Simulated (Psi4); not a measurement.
**BH3Cl− (SMILES [H][B-]([H])([H])Cl): wB97X-V/cc-pVTZ**

Aim: the vertical ionisation energy of BH3Cl− at wB97X-V/cc-pVTZ, from 2 runs. 

Program for the calculation: Psi4 1.11.

1 further run of the same task is left out (set aside as unsound or not needed).

## Step 1: Starting point

BH3Cl−: 5 atoms, total charge -1, spin state singlet. SMILES: `[H][B-]([H])([H])Cl`. The shape is that of a GFN2-xTB optimisation.

Bond lengths: B1–Cl2 1.875 Å, B1–H3 1.207 Å, B1–H4 1.208 Å, B1–H5 1.207 Å. Angles: Cl2–B1–H3 106.7°, Cl2–B1–H4 106.7°, Cl2–B1–H5 106.7°, H3–B1–H4 112.1°, H3–B1–H5 112.2°, H4–B1–H5 112.1°.

## Step 2: The energy at wB97X-V/cc-pVTZ

The input, calc.dat:

```
memory 1.6 GB

molecule system {
  -1 1
  B     -0.001280     0.001630    -0.167010
  Cl     0.013600    -0.021140     1.707330
  H      1.152300     0.011380    -0.522240
  H     -0.586640     1.005700    -0.497000
  H     -0.577980    -0.997580    -0.521080
  units angstrom
  symmetry c1
  no_reorient
  no_com
}

set puream true
set e_convergence 1e-09
set d_convergence 1e-08
set scf_type pk
set dft_radial_points 99
set dft_spherical_points 590

e = energy('wb97x-v/cc-pVTZ')
```

Command:

```console
psi4 calc.dat calc.out -n 1
```

calc.out:

```text
[...]
  Running in c1 symmetry.
[...]
  Nuclear repulsion =   42.139721438069571
[...]
  Multiplicity = 1
[...]
  Nalpha       = 13
  Nbeta        = 13
[...]
    Number of basis functions: 106
[...]
   @RKS iter   1:  -486.78218255157759   -5.12172e-01   3.60916e-03 ADIIS/DIIS
[...]
   @RKS iter  10:  -486.87557861897739   -5.85487e-12   2.96901e-09 DIIS
[...]
    Orbital Energies [Eh]
    ---------------------
    Doubly Occupied:
       1A   -101.285056     2A     -9.304051     3A     -7.056805
       4A     -7.052313     5A     -7.052313     6A     -6.592044
       7A     -0.700864     8A     -0.403085     9A     -0.241977
      10A     -0.241841    11A     -0.226022    12A     -0.150911
      13A     -0.150810
[...]
  @RKS Final Energy:  -486.87557861897739
   => Energetics <=
    Nuclear Repulsion Energy =             42.1397214380695715
    One-Electron Energy =                -760.3343203055387676
    Two-Electron Energy =                 256.0378015449721261
    DFT Exchange-Correlation Energy =     -24.8249967246988668
    Empirical Dispersion Energy =           0.0000000000000000
    VV10 Nonlocal Energy =                  0.1062154282184678
    Total Energy =                       -486.8755786189773858
[...]
 Multipole Moments:
 ------------------------------------------------------------------------------------
     Multipole            Electronic (a.u.)      Nuclear  (a.u.)        Total (a.u.)
 ------------------------------------------------------------------------------------
 L = 1.  Multiply by 2.5417464519 to convert [e a0] to [Debye]
 Dipole X            :         -0.4091585            0.4015290           -0.0076295
 Dipole Y            :          0.6383402           -0.6268788            0.0114614
 Dipole Z            :        -51.3568240           50.3597651           -0.9970590
 Magnitude           :                                                    0.9971540
[...]
```

Run time: 48 s. Hardware: 1 thread of Intel Xeon 6975P-C (Granite Rapids), shared host; peak memory 0.94 GiB.

## Step 3: Doublet neutral BH3Cl

The input, input.in:

```
memory 1.6 GB

molecule system {
  0 2
  B     -0.001280     0.001630    -0.167010
  Cl     0.013600    -0.021140     1.707330
  H      1.152300     0.011380    -0.522240
  H     -0.586640     1.005700    -0.497000
  H     -0.577980    -0.997580    -0.521080
  symmetry c1
  no_reorient
  no_com
}

set {
  basis                cc-pVTZ
  reference            uks
  puream               true
  e_convergence        1e-09
  d_convergence        1e-08
  scf_type             pk
  dft_radial_points    99
  dft_spherical_points 590
  maxiter              200
}

e, wfn = energy('wb97x-v', return_wfn=True)
print_variables()
```

Command:

```console
psi4 -i input.in -o input.out -n 1
```

input.out:

```text
[...]
  Running in c1 symmetry.
[...]
  Nuclear repulsion =   42.139721438069571
[...]
  Multiplicity = 2
[...]
  Nalpha       = 13
  Nbeta        = 12
[...]
    Number of basis functions: 106
[...]
   @UKS iter   1:  -486.66767147615184   -3.97661e-01   2.63158e-03 ADIIS/DIIS
[...]
   @UKS iter  29:  -486.71779164774085   -4.01315e-11   7.99758e-09 DIIS
[...]
   @S^2 Observed:                7.566662684E-01
[...]
    Orbital Energies [Eh]
    ---------------------
    Alpha Occupied:
       1A   -101.603308     2A     -9.617641     3A     -7.376271
       4A     -7.367468     5A     -7.362543     6A     -6.855921
       7A     -1.000097     8A     -0.676582     9A     -0.536945
      10A     -0.506590    11A     -0.501825    12A     -0.447769
      13A     -0.414868
    Alpha Virtual:
      14A      0.123231    15A      0.171784    16A      0.189149
      17A      0.189588    18A      0.235495    19A      0.245526
      20A      0.251971    21A      0.318332    22A      0.378691
      23A      0.393995    24A      0.427595    25A      0.435830
[...]
  @UKS Final Energy:  -486.71779164774085
   => Energetics <=
    Nuclear Repulsion Energy =             42.1397214380695715
    One-Electron Energy =                -753.1194748362194105
    Two-Electron Energy =                 248.8245693141585662
    DFT Exchange-Correlation Energy =     -24.6659836498936720
    Empirical Dispersion Energy =           0.0000000000000000
    VV10 Nonlocal Energy =                  0.1033760861440840
    Total Energy =                       -486.7177916477408530
[...]
 Multipole Moments:
 ------------------------------------------------------------------------------------
     Multipole            Electronic (a.u.)      Nuclear  (a.u.)        Total (a.u.)
 ------------------------------------------------------------------------------------
 L = 1.  Multiply by 2.5417464519 to convert [e a0] to [Debye]
 Dipole X            :         -0.4841200            0.4015290           -0.0825910
 Dipole Y            :          0.7870154           -0.6268788            0.1601366
 Dipole Z            :        -50.1749829           50.3597651            0.1847821
 Magnitude           :                                                    0.2580880
[...]
```

Run time: 2.5 min. Hardware: 1 thread of Intel Xeon 6975P-C (Granite Rapids), shared host; peak memory 0.94 GiB.

## Step 4: What came out

At wB97X-V/cc-pVTZ:

```
                                                             quantity          value
                                         singlet BH3Cl−: total energy  -486.87558 Eh
                                          singlet BH3Cl−: HOMO energy       -4.10 eV
                                          singlet BH3Cl−: LUMO energy        9.06 eV
singlet BH3Cl−: HOMO–LUMO gap (to an unbound level, set by the basis)       13.16 eV
                                  doublet neutral BH3Cl: total energy  -486.71779 Eh
                                 doublet neutral BH3Cl: dipole moment         0.66 D
            doublet neutral BH3Cl: HOMO energy (highest over α and β)      -10.95 eV
             doublet neutral BH3Cl: LUMO energy (lowest over α and β)       -4.50 eV
                                          doublet neutral BH3Cl: ⟨S²⟩          0.757
                  vertical detachment energy (to the doublet neutral)       4.294 eV
```

In words: Removing an electron at fixed nuclei costs 4.29 eV (414 kJ/mol). The negative HOMO energy of the first species, 4.10 eV, lies 0.19 eV below that difference.
